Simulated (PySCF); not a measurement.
# Proton affinity of gamma-butyrolactone, site by site

Parent: gamma-butyrolactone, `O=C1CCCO1` (C4H6O2). Atom numbers as in the mapped SMILES `[O:1]=[C:2]1[CH2:3][CH2:4][CH2:5][O:6]1`. These are map numbers, not IUPAC locants.

Level of theory: ωB97X-D3(BJ)/def2-TZVP single points in PySCF, grid level 2; every species was optimised with PBE0-D3(BJ)/def2-SVP. ωB97X-D3(BJ) is ωB97X-V with D3(BJ) in place of VV10. Zero-point and thermal terms (298.15 K, 1 bar) come from unscaled PBE0-D3(BJ)/def2-SVP harmonic frequencies, with soft modes damped to free rotors in the entropy.

```jsonl
{"site": "O1 (carboxyl C=O oxygen)", "product": "[OH+]=C1CCCO1", "PA / kJ/mol": "851", "GB / kJ/mol": "819", "gas share": "> 99.9 %"}
{"site": "O6 (ester-type oxygen)", "product": "O=C1CCC[OH+]1", "PA / kJ/mol": "766", "GB / kJ/mol": "738", "gas share": "< 0.1 %"}
```

PA is −ΔH and GB is −ΔG of B + H⁺ → BH⁺ in the gas phase. Shares are Boltzmann weights among the listed products; an error of 10 kJ/mol changes a ratio about 56-fold. Sites whose products fell apart, merged with another or lost in a GFN2-xTB screen aren't listed.

Among these, O1 (carboxyl C=O oxygen) wins by 82 kJ/mol in gas-phase free energy over O6.

Measured values (NIST Chemistry WebBook, evaluated or the median of agreeing entries): proton affinity (−ΔH) 840 kJ/mol (computed 851, difference 11); gas-phase basicity (−ΔG) 808 kJ/mol (computed 819, difference 11). These are compared with the most favourable site that keeps the skeleton.

Structures, frequencies and single points took 13 min of wall time on 1 thread of Arm Neoverse V1 (shared host), launched as `OMP_NUM_THREADS=1 python redox_run.py task.json out`.

Differences come from unrounded values, so a last digit can differ from that of the printed terms.
